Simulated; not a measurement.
Trial structure: Hydrogen chloride, multiplicity 3.

```xyz
2

Cl     0.6499    -0.0012    -0.0044
H     -0.6499     0.0012     0.0044
```
Charge 0, spin multiplicity 3.

Level of theory: CAM-B3LYP/def2-TZVP, unrestricted.

After 10 energy evaluations the energy has fallen by 61.0 kcal/mol and it ends as separated Cl + H (closest contact Cl1···H2 3.4 Å), SMILES [Cl].[H]. Against the intended bonding: No longer counted as bonds: Cl1–H2 (1.30 → 3.36 Å). The end point (C∞v): minimum of the loosely bound pieces.

Final geometry:
```xyz
2

Cl     1.6822    -0.0031    -0.0114
H     -1.6822     0.0031     0.0114
```

At this level the state lies 104.1 kcal/mol above the end found at multiplicity 1. At the end point <S²> = 2.00. Which piece holds the spin is not read from the run. Distances between the pieces and their soft modes are only loosely converged. Bonds are judged by distance (1.2 times the sum of covalent radii, 1.32 for bridging hydrogen, 1.5 where pieces are held stiffly; atoms across a flat four-ring of two O, N, S or halogen bridges, and doubly bridged s-block atoms, are not joined).
